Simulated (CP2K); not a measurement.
# C2H3F2O (SMILES [O]CC(F)F): GFN2-xTB

What is the vertical electron affinity of C2H3F2O at GFN2-xTB? 

The results are computed with CP2K 2026.2.

4 further runs of the same task are left out: 2 that didn't finish, 2 set aside as unsound or not needed.

### 1 The system as given

C2H3F2O has 8 atoms, charge 0, and is taken as a doublet. As SMILES, `[O]CC(F)F`. Geometry: relaxed at GFN2-xTB. This is one conformer, not always the lowest.

Bond lengths: O1–C2 1.299 Å, C2–C3 1.550 Å, C3–F4 1.355 Å, C3–F5 1.354 Å, C2–H6 1.122 Å, C2–H7 1.122 Å, C3–H8 1.100 Å. Some angles: O1–C2–C3 116.4°, C2–C3–F4 110.2°, C2–C3–F5 110.2°, F4–C3–F5 106.1°, O1–C2–H6 111.2°, O1–C2–H7 111.3°, C3–C2–H6 108.4°, C3–C2–H7 108.5°, C2–C3–H8 112.5°, F4–C3–H8 108.9°.

### 2 A single-point energy at GFN2-xTB

File molecule.xyz:

```xyz
8

O     -1.371940    -0.264830     1.173780
C     -0.220130     0.149260     0.738910
C      0.128590    -0.200450    -0.730290
F      1.338600    -0.806800    -0.792450
F      0.237050     0.930740    -1.467240
H      0.615210    -0.209930     1.396330
H     -0.105740     1.257140     0.877800
H     -0.621640    -0.855130    -1.196840
```

File job.inp:

```
&GLOBAL
  PROJECT job
  RUN_TYPE ENERGY
  PRINT_LEVEL MEDIUM
&END GLOBAL

&FORCE_EVAL
  METHOD Quickstep
  &DFT
    MULTIPLICITY 2
    SPIN_POLARIZED T
    &QS
      METHOD XTB
      EPS_DEFAULT 1.0E-10
      &XTB
        GFN_TYPE TBLITE
        &TBLITE
          METHOD GFN2
        &END TBLITE
        CHECK_ATOMIC_CHARGES F
      &END XTB
    &END QS
    &POISSON
      PERIODIC NONE
      POISSON_SOLVER ANALYTIC
    &END POISSON
    &SCF
      SCF_GUESS ATOMIC
      EPS_SCF 1.0E-07
      MAX_SCF 150
      ADDED_MOS 8
      &DIAGONALIZATION
        ALGORITHM STANDARD
      &END DIAGONALIZATION
      &MIXING
        METHOD DIRECT_P_MIXING
        ALPHA 0.4
      &END MIXING
      &SMEAR ON
        METHOD FERMI_DIRAC
        ELECTRONIC_TEMPERATURE [K] 300
      &END SMEAR
    &END SCF
    &PRINT
      &MOMENTS
        PERIODIC F
        REFERENCE COM
        MAX_MOMENT 1
      &END MOMENTS
      &MO ON
        ENERGIES T
        OCCUPATION_NUMBERS T
        NDIGITS 6
        &EACH
          QS_SCF 0
        &END EACH
        ADD_LAST NUMERIC
      &END MO
      &HIRSHFELD OFF
      &END HIRSHFELD
    &END PRINT
  &END DFT
  &SUBSYS
    &CELL
      ABC 14.7 14.1 14.9
      PERIODIC NONE
    &END CELL
    &TOPOLOGY
      COORD_FILE_NAME molecule.xyz
      COORD_FILE_FORMAT XYZ
      &CENTER_COORDINATES
      &END CENTER_COORDINATES
    &END TOPOLOGY
  &END SUBSYS
&END FORCE_EVAL
```

Started as:

```sh
$ OMP_NUM_THREADS=1 cp2k.psmp -i job.inp > job.out 2>&1
```

Standard output:

```text
CP2K| version string:                                       CP2K version 2026.2
[...]
 GLOBAL| Method name                                                        CP2K
[...]
 GLOBAL| Run type                                                         ENERGY
[...]
                             - Atoms:                                          8
[...]
                             - Spherical basis functions:                     23
[...]
 Number of electrons:                                                         16
[...]
  *** SCF run converged in    16 steps ***
[...]
  Fermi energy:                                                -0.43122660417909
[...]
 TB_DIPOLE| Moment [Debye]          0.52770505       0.40186107       0.98516999
 TB_DIPOLE| Derivative [a.u.]       0.00000000       0.00000000       0.00000000
[...]
 ENERGY| Total FORCE_EVAL ( QS ) energy [hartree]            -19.246299908959866
[...]
```

It took 0.93 s on 1 thread of Intel Xeon Platinum 8375C at 2.90GHz (Ice Lake), shared host; peak memory 0.19 GiB.

### 3 The singlet anion at the same level

molecule.xyz is that of step 2.

File molecule.inp:

```
&GLOBAL
  PROJECT_NAME molecule
  RUN_TYPE ENERGY
  PRINT_LEVEL MEDIUM
&END

&FORCE_EVAL
  METHOD QUICKSTEP
  &DFT
    CHARGE -1
    &QS
      METHOD XTB
      EPS_DEFAULT 1.0E-10
      &XTB
        GFN_TYPE TBLITE
        &TBLITE
          METHOD GFN2
        &END
        CHECK_ATOMIC_CHARGES F
      &END
    &END
    &POISSON
      PERIODIC NONE
      POISSON_SOLVER ANALYTIC
    &END
    &SCF
      SCF_GUESS ATOMIC
      EPS_SCF 1.0E-07
      MAX_SCF 150
      ADDED_MOS 4
      &DIAGONALIZATION
        ALGORITHM STANDARD
      &END
      &MIXING
        METHOD DIRECT_P_MIXING
        ALPHA 0.4
      &END
      &SMEAR ON
        METHOD FERMI_DIRAC
        ELECTRONIC_TEMPERATURE [K] 300
      &END
    &END
    &PRINT
      &MOMENTS
        PERIODIC F
        REFERENCE COM
        MAX_MOMENT 1
      &END
      &MO ON
        ENERGIES T
        OCCUPATION_NUMBERS T
        NDIGITS 6
        &EACH
          QS_SCF 0
        &END
        ADD_LAST NUMERIC
      &END
      &HIRSHFELD OFF
      &END
    &END
  &END
  &SUBSYS
    &CELL
      ABC 14.7 14.1 14.9
      PERIODIC NONE
    &END
    &TOPOLOGY
      COORD_FILE_NAME molecule.xyz
      COORD_FILE_FORMAT XYZ
      &CENTER_COORDINATES
      &END
    &END
  &END
&END
```

Started as:

```sh
$ OMP_NUM_THREADS=1 cp2k.psmp molecule.inp > molecule.out
```

Standard output:

```text
CP2K| version string:                                       CP2K version 2026.2
[...]
 GLOBAL| Method name                                                        CP2K
[...]
 GLOBAL| Run type                                                         ENERGY
[...]
                             - Atoms:                                          8
[...]
                             - Spherical basis functions:                     23
[...]
 Number of electrons:                                                         32
[...]
  *** SCF run converged in    14 steps ***
[...]
  Fermi energy:                                                 0.17870442669988
[...]
 TB_DIPOLE| Moment [Debye]          3.19193927       0.03276414      -4.27241573
 TB_DIPOLE| Derivative [a.u.]       0.00000000       0.00000000       0.00000000
[...]
 ENERGY| Total FORCE_EVAL ( QS ) energy [hartree]            -19.516133765795580
[...]
```

It took 0.91 s on 1 thread of Intel Xeon Platinum 8375C at 2.90GHz (Ice Lake), shared host; peak memory 0.19 GiB.

### 4 What came out

At GFN2-xTB:

| quantity | value |
| --- | --- |
| doublet C2H3F2O: total energy | -19.24630 Eh |
| doublet C2H3F2O: dipole moment (from atomic charges alone) | 1.19 D |
| doublet C2H3F2O: HOMO energy (highest over α and β) | -11.91 eV |
| doublet C2H3F2O: LUMO energy (lowest over α and β) | -11.56 eV |
| singlet anion: total energy | -19.51613 Eh |
| singlet anion: HOMO energy | -2.93 eV |
| singlet anion: LUMO energy | 5.74 eV |
| singlet anion: HOMO–LUMO gap | 8.67 eV |
| vertical electron affinity (to the singlet anion) | 7.343 eV |

**Reading.** At fixed nuclei the extra electron is bound by 7.34 eV (169 kcal/mol). A minimal valence basis can't be trusted even for the sign of an electron affinity. xTB total energies overstate such differences by several eV unless an empirical shift is taken off; none is applied here. The dipole (doublet C2H3F2O) comes from point charges on the atoms alone, without atomic dipoles, so it is partial.
